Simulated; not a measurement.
## Loss of H2O: CH2FO → CF + H2O

Species: CH2FO `[O]CF`, doublet; CF, doublet; H2O (water) `O`, singlet. 

Shapes, held fixed at every level: PBE0-D4/def2-TZVP. Programs: an electronic-structure code. The zero-point and thermal change to 298 K, harmonic and unscaled (PBE0-D4/def2-TZVP), is -6.8 kJ/mol.

| level | kind | ΔH(298 K) (kJ/mol) | less CCSD(T)/CBS estimate | core time (sum over the molecules) |
| --- | --- | --- | --- | --- |
| SPW92/def2-TZVPP | LDA | +298.8 | +94.2 | 3.8 s |
| r2SCAN-D4/def2-TZVPP | meta-GGA | +253.3 | +48.7 | 11 s |
| BHLYP-D4/def2-TZVPP | global hybrid | +235.4 | +30.8 | 8.3 s |
| PBE0-D4/def2-TZVPP | global hybrid | +251.0 | +46.4 | 4.7 s |
| r2SCAN0-D4/def2-TZVPP | global hybrid | +251.1 | +46.5 | 11 s |
| wB97X-V/def2-TZVPP | range-separated hybrid | +233.1 | +28.5 | 25 s |
| CCSD(T)/def2-SVP | coupled cluster or CI | +232.2 | +27.6 | 4.9 s |
| CCSD(T)/CBS estimate | coupled cluster or CI | +204.6 | 0.0 | 74 s |

The highest level, CCSD(T)/CBS estimate, gives ΔH(298 K) = +204.6 kJ/mol; the levels span +204.6 to +298.8. The column of differences is taken from that level and isn't an error. No measured value is set beside it here. Open shells run unrestricted unless RO is named. The CBS estimate extrapolates MP2 from def2-TZVPP and def2-QZVPP and adds CCSD(T) − MP2 in the triple-zeta set, cores frozen. Core time is wall time times threads, on shared x86 and Arm servers, and rough.

Run times: 24 of the runs behind this (inputs of 2 to 5 atoms) needed 0.15 to 21 s of wall time each (median 0.78 s), on 2 threads of AMD EPYC 7R13 (where recorded). For example: BHLYP-D4/def2-TZVPP single point (3 runs), 0.25 to 3.4 s each; PBE0-D4/def2-TZVP vibrational analysis (3 runs), 0.8 to 21 s each. Each time covers all that its run computed. Some hosts were shared with other jobs. The program was a development build.
